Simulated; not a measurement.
Input file:

```yaml
crystal:
  periodic: [false, false, false]
  atoms:
    - {symbol: B, position_ang: [0.000000, -0.080006, 0.000000]}
    - {symbol: H, position_ang: [0.000000, 0.429067, -1.077008]}
    - {symbol: H, position_ang: [0.000000, 0.429067, 1.077008]}
basis:
  gaussian: {orbitals: STO-3G}
magnetization: {spin_polarized: false, initial_magnetization: 3}
correlation: {active_space: {ras: {orbitals: [2, 3, 2], electrons: 7, max_holes: 2, max_particles: 2}, fixed_orbitals: true}}
accuracy: high
```

```sh
$ dft run in.yaml --threads 1 --pin off --events-out ev --progress --plain --max-ram 2393MiB
```

Question: Roughly how long does this take on 1 thread of Arm Neoverse V2, shared host, and how much host memory?

Answer: 0.06 s wall and 0.15 GiB.

```
92 factors; integrals over basis functions are off by at most 7.5e-9 eV
mean field evaluation 1: about -683.8471 eV, gradient 8.9e0 eV
mean field evaluation 2: about -683.8578 eV, gradient 8.9e0 eV
mean field evaluation 4: about -684.6822 eV, gradient 4.8e-1 eV
mean field evaluation 8: about -684.6858 eV, gradient 2.3e-5 eV
mean field evaluation 16: about -683.3193 eV, gradient 8.0e0 eV
mean field -684.68582224 eV, -25.1617398706 hartree, gradient 4.3e-8 eV, S^2 3.750000; 2 other end points of the search recorded, 0 dependent functions left out
reference -684.68582224 eV, -25.1617398706 hartree; 5, 2 occupied and 2, 5 virtual orbitals, 92 factors
state -685.68529907 eV, -25.1984699667 hartree
Total energy: -685.68529907 eV, -25.1984699667 hartree
```

Natural occupations: 2.0000 1.9581 1.0065 1.0000 0.9917 0.0293 0.0145.
